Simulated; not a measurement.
## Chalcopyrite CdSiAs₂ (cell taken from a computed entry): smallest direct gap on the k points sampled by level of theory

No measured value is used here.

```tsv
level (code)	value (eV)
LDA	0.47
PBE+SOC	0.63
PBEsol+SOC	0.56
r²SCAN+SOC	1.11
HSE06+SOC	1.45
PBE0	2.07
```

Computed values are for a static lattice. Spin–orbit coupling is included only where a level's name says +SOC; with heavier elements it mostly lowers gaps and can invert bands.  Values are at the PBEsol cell. Cutoffs and k meshes differ between the levels. The program's density-functional and Hartree–Fock values are scalar-relativistic unless marked +SOC, with PAW data made under PBE.

The program is an electronic-structure code.
